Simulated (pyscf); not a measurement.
H₃C–SH + [HS–Zn]• → HS–Zn–SH + CH₃• (substitution at S; doublet surface; C–S broken, S–Zn formed). Optimised with ωB97X-D3(BJ)/def2-SVP in PySCF. Energies in kcal/mol from the separated reactants.

| level | barrier | reaction energy |
|---|---|---|
| ωB97X-D3(BJ)/def2-TZVP | 5.2 | -7.3 |
| PBE/def2-TZVP | [?] | [?] |
| r²SCAN/def2-TZVP | 0.2 | -8.6 |
| PBE0-D3(BJ)/def2-TZVP | 3.2 | -4.2 |
| M06-2X/def2-TZVP | 7.6 | -2.2 |
| ωB97M-D3(BJ)/def2-TZVP | [?] | -4.3 |

**Question.** Fill in the missing entries.

**Answer.** 
- PBE/def2-TZVP, barrier: 0.3
- PBE/def2-TZVP, reaction energy: -2.6
- ωB97M-D3(BJ)/def2-TZVP, barrier: 8.2

The functionals in the table span 8.1 kcal/mol in this barrier, from r²SCAN to ωB97M-D3(BJ)/def2-TZVP. On the reactant side the descent ends in an adduct with a S–Zn contact, 11.5 kcal/mol under the separated species and 16.7 kcal/mol under the saddle at ωB97X-D3(BJ)/def2-TZVP. What is counted as formed (S–Zn) is already present as a longer contact in the reactant adduct; forming that adduct is a step of its own. This is the saddle that the search found; another between the same sides may lie lower. The angle at the attacked S is 173°. Elements up to Kr have no core potential and no relativistic terms here.
